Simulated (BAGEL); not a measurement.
# N2H4 (hydrazine) at FCI/STO-3G (density fitting with qzvpp-jkfit)

What is the energy change on altering one bond length of N2H4 (hydrazine) at FCI/STO-3G (density fitting with qzvpp-jkfit)? 

Program for the calculation: BAGEL 1.2.2.

8 further runs of the same task are left out: 8 set aside as unsound or not needed.

### Step 1. The system as given

The species is N2H4 (6 atoms), meant as a singlet with charge 0. As SMILES, `NN`. The coordinates come from a PBE0-D4/def2-TZVP relaxation. This is one conformer, not always the lowest.

Bond lengths: N1–N2 1.415 Å, N1–H3 1.014 Å, N1–H4 1.011 Å, N2–H5 1.014 Å, N2–H6 1.011 Å. Angles: N1–N2–H5 112.7°, N1–N2–H6 108.2°, N2–N1–H3 112.7°, N2–N1–H4 108.2°, H5–N2–H6 108.3°, H3–N1–H4 108.3°.

### Step 2. The energy at FCI/STO-3G (density fitting with qzvpp-jkfit)

File job.json:

```json
{ "bagel": [

{
  "title": "molecule",
  "basis": "sto-3g",
  "df_basis": "qzvpp-jkfit",
  "angstrom": true,
  "geometry": [
    { "atom": "N", "xyz": [   -0.135100,   -0.701700,    0.195900 ] },
    { "atom": "N", "xyz": [    0.447300,    0.583800,    0.089900 ] },
    { "atom": "H", "xyz": [   -1.076200,   -0.737600,   -0.180500 ] },
    { "atom": "H", "xyz": [    0.438700,   -1.352200,   -0.322700 ] },
    { "atom": "H", "xyz": [    0.103900,    1.104700,   -0.709700 ] },
    { "atom": "H", "xyz": [    0.221500,    1.102900,    0.927100 ] }
  ]
},
{ "title": "hf" },
{ "title": "fci", "nstate": 1, "ncore": 2 }

]}
```

The run is started by

```bash
$ BAGEL_NUM_THREADS=1 BAGEL job.json > job.out
```

Standard output:

```text
* using 1 threads per process

  ===============================================================
  ===============================================================

  *** Geometry ***

  { "atom" : "N", "xyz" : [     -0.255302,     -1.326021,      0.370197 ] },
  { "atom" : "N", "xyz" : [      0.845274,      1.103222,      0.169886 ] },
  { "atom" : "H", "xyz" : [     -2.033723,     -1.393862,     -0.341096 ] },
  { "atom" : "H", "xyz" : [      0.829023,     -2.555288,     -0.609815 ] },
  { "atom" : "H", "xyz" : [      0.196343,      2.087580,     -1.341139 ] },
  { "atom" : "H", "xyz" : [      0.418574,      2.084179,      1.751965 ] },

  Number of auxiliary basis functions:      226

  Since a DF basis is specified, we compute 2- and 3-index integrals:
    o Being stored without compression. Storage requirement is 0.000 GB

  Number of basis functions:       14
  Number of electrons      :       18

    * METHOD: MOLECULE                             0.06

  *** RHF ***

  === Nuclear Repulsion ===
    41.8337110163

      * DIIS with orbital gradients will be used.

  === RHF iteration (sto-3g) ===
      0       -109.72957263          0.01306407           0.00
      1       -109.74265142          0.00242688           0.00
      2       -109.74358462          0.00090043           0.00
      3       -109.74376231          0.00011593           0.00
      4       -109.74376485          0.00001277           0.00
      5       -109.74376488          0.00000283           0.00
      6       -109.74376488          0.00000060           0.00
      7       -109.74376488          0.00000008           0.00
      8       -109.74376488          0.00000001           0.00
      9       -109.74376488          0.00000000           0.00
    * SCF iteration converged.

    * Permanent dipole moment:
           (    0.582642,    -0.219998,     0.533435) a.u.

    * METHOD: HF                                   0.06

  ---------------------------
        FCI calculation
  ---------------------------

  Performs exactly the same way as Knowles & Handy 1984 CPL

  o alpha-beta strings
      length:          1584
  o size of the space
      determinant space:  627264
      spin-adapted space: 169884

  o single displacement lists (alpha)
      length:         33264
  o single displacement lists (beta)
      length:         33264

     guess   0:   closed 1111111.....         open ............

  === FCI iteration ===

      0  0      -109.74376488     6.17e-04      1.46
      1  0      -109.85322213     2.06e-04      1.98
      2  0      -109.86159511     6.50e-05      1.39
      3  0      -109.86227895     2.45e-05      1.74
      4  0      -109.86237030     9.08e-06      2.06
      5  0      -109.86238330     3.32e-06      1.30
      6  0      -109.86238526     1.36e-06      1.45
      7  0      -109.86238556     5.76e-07      1.43
      8  0      -109.86238561     2.18e-07      1.34
      9  0      -109.86238562     7.11e-08      1.60
     10  0      -109.86238562     3.05e-08      1.62
     11  0      -109.86238562     1.21e-08      1.93
     12  0      -109.86238562     4.37e-09      2.01
     13  0      -109.86238562     1.51e-09      2.08
     14  0      -109.86238562     5.90e-10      1.88
     15  0      -109.86238562     2.37e-10      1.39
     16  0 *    -109.86238562     9.33e-11      1.26

     * ci vector, state   0, <S^2> = -0.0000
       2222222.....    -0.9690032038
       2222.22..2..     0.0540759825

    * METHOD: FCI                                 28.50

  ===============================================================
```

Wall time 29 s (1 thread of Intel Xeon Platinum 8375C at 2.90GHz (Ice Lake), shared host); peak memory 0.95 GiB.

### Step 3. The distorted shape, same level

File input.json:

```json
{ "bagel" : [

{
  "title" : "molecule",
  "basis" : "sto-3g",
  "df_basis" : "qzvpp-jkfit",
  "angstrom" : "true",
  "geometry" : [
    { "atom" : "N", "xyz" : [   -0.307240,   -0.506550,    0.351480 ] },
    { "atom" : "N", "xyz" : [    0.275160,    0.778950,    0.245480 ] },
    { "atom" : "H", "xyz" : [   -1.248340,   -0.542450,   -0.024920 ] },
    { "atom" : "H", "xyz" : [    0.438700,   -1.352200,   -0.322700 ] },
    { "atom" : "H", "xyz" : [   -0.068240,    1.299850,   -0.554120 ] },
    { "atom" : "H", "xyz" : [    0.049360,    1.298050,    1.082680 ] }
  ]
},
{
  "title" : "hf"
},
{
  "title" : "fci",
  "nstate" : 1,
  "ncore" : 2
}

]}
```

The run is started by

```bash
$ BAGEL_NUM_THREADS=1 BAGEL input.json > input.out
```

Standard output:

```text
* using 1 threads per process

  ===============================================================
  ===============================================================

  *** Geometry ***

  { "atom" : "N", "xyz" : [     -0.580599,     -0.957241,      0.664201 ] },
  { "atom" : "N", "xyz" : [      0.519977,      1.472002,      0.463890 ] },
  { "atom" : "H", "xyz" : [     -2.359021,     -1.025082,     -0.047092 ] },
  { "atom" : "H", "xyz" : [      0.829023,     -2.555288,     -0.609815 ] },
  { "atom" : "H", "xyz" : [     -0.128955,      2.456361,     -1.047135 ] },
  { "atom" : "H", "xyz" : [      0.093277,      2.452959,      2.045969 ] },

  Number of auxiliary basis functions:      226

  Since a DF basis is specified, we compute 2- and 3-index integrals:
    o Being stored without compression. Storage requirement is 0.000 GB

  Number of basis functions:       14
  Number of electrons      :       18

    * METHOD: MOLECULE                             0.06

  *** RHF ***

  === Nuclear Repulsion ===
    40.7160957070

      * DIIS with orbital gradients will be used.

  === RHF iteration (sto-3g) ===
      0       -109.67724508          0.01361734           0.00
      1       -109.69078002          0.00295587           0.00
      2       -109.69204495          0.00122931           0.00
[... 8 lines of this table left out ...]
     11       -109.69236762          0.00000000           0.00
    * SCF iteration converged.

    * Permanent dipole moment:
           (    0.603716,    -0.263651,     0.518543) a.u.

    * METHOD: HF                                   0.08

  ---------------------------
        FCI calculation
  ---------------------------

  Performs exactly the same way as Knowles & Handy 1984 CPL

  o alpha-beta strings
      length:          1584
  o size of the space
      determinant space:  627264
      spin-adapted space: 169884

  o single displacement lists (alpha)
      length:         33264
  o single displacement lists (beta)
      length:         33264

     guess   0:   closed 1111111.....         open ............

  === FCI iteration ===

      0  0      -109.69236762     6.33e-04      2.31
      1  0      -109.81687329     2.36e-04      2.09
      2  0      -109.82940384     8.49e-05      1.39
[... 16 lines of this table left out ...]
     19  0 *    -109.83098400     4.96e-11      1.20

     * ci vector, state   0, <S^2> = 0.0000
       2222222.....    -0.9572168013
       2222.222....     0.0813771717
       222222.2....     0.0644744367
       2222a2b2....     0.0625322194
       2222b2a2....     0.0625322194

    * METHOD: FCI                                 32.39

  ===============================================================
```

Run time: 33 s. Hardware: 1 thread of Intel Xeon Platinum 8375C at 2.90GHz (Ice Lake), shared host; peak memory 0.98 GiB.

### Step 4. What came out

Level: FCI/STO-3G (density fitting with qzvpp-jkfit), 2 core orbitals frozen.

| quantity | value |
| --- | --- |
| first shape: total energy | -109.86239 Eh |
| distorted shape: total energy | -109.83098 Eh |
| energy change with the N1–H4 bond stretched from 1.011 to 1.314 Å | 0.854 eV |

In words: With the N1–H4 bond stretched from 1.011 to 1.314 Å the energy rises by 0.85 eV (82.4 kJ/mol). The first shape isn't relaxed at this level, so the change isn't measured from a minimum. The minimal basis adds a large error of its own.
